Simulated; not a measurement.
One elementary step

Start structure (CH8OSi, closed shell), relaxed at PBE0-D4/def2-TZVP:

```xyz
11
angstrom
Si -0.8934 0.4750 0.5798
O -0.8082 -1.1660 0.3963
H -2.1639 0.9989 -0.0006
H -0.8836 0.8385 2.0266
C 0.5788 1.1880 -0.2939
H 1.2052 -2.2075 -0.8545
H 1.8115 -2.4440 -1.2230
H -1.4991 -1.6961 0.7944
H 0.5639 0.9265 -1.3543
H 0.5816 2.2778 -0.2099
H 1.5072 0.8088 0.1389
```

The step: CH₆OSi ([CH3][SiH2][OH]) + H₂ → CH₆Si ([CH3][SiH3]) + H₂O; bonds formed: Si1–H7, O2–H6; bonds broken: Si1–O2, H6–H7. Basis: def2-TZVPP and def2-QZVPP; cores frozen in the correlated methods. Extrapolation: Hartree–Fock as exp(−7.88 √X), correlation as X^−2.97. Energies below are by CCSD(T) at an estimated basis limit (MP2 extrapolated from triple and quadruple zeta, plus CCSD(T) − MP2 in triple zeta).

Task: What are the electronic barrier and the energy of the step, from the start structure to the end structure? (An estimate is asked for; the value comes from the calculation.)

Result: The calculation gives: Barrier 57.08 kcal/mol; step energy 15.66 kcal/mol (uphill); reverse barrier, their difference, 41.43 kcal/mol. Barrier and step energy count from the start structure, the reverse barrier from the end structure.

The saddle point: One imaginary mode of 1126i cm⁻¹.
```tsv
pair	start (Å)	saddle (Å)	end (Å)
Si1–H7	4.37	1.76	1.49
O2–H6	2.59	1.11	0.96
Si1–O2	1.65	1.89	3.37
H6–H7	0.75	1.17	2.60
```

Zero-point energy (harmonic, PBE0-D4): ZPE is 49.78 kcal/mol at the start and 51.20 kcal/mol at the saddle, so the barrier goes from 57.08 to 58.50 kcal/mol.

The T1 diagnostic stays at or below 0.012.

Labels in which every atom is bracketed show which atoms are joined, not bond orders.

For scale, one of the runs: CCSD(T)/def2-TZVPP, 216 basis functions, launched by `dft run in.yaml --threads 4 --pin off --events-out ev --progress --plain --max-ram 9574MiB`. The run took 62 s on 4 CPU threads of an Intel Xeon (shared host), with 3.1 GiB of host memory at its peak.
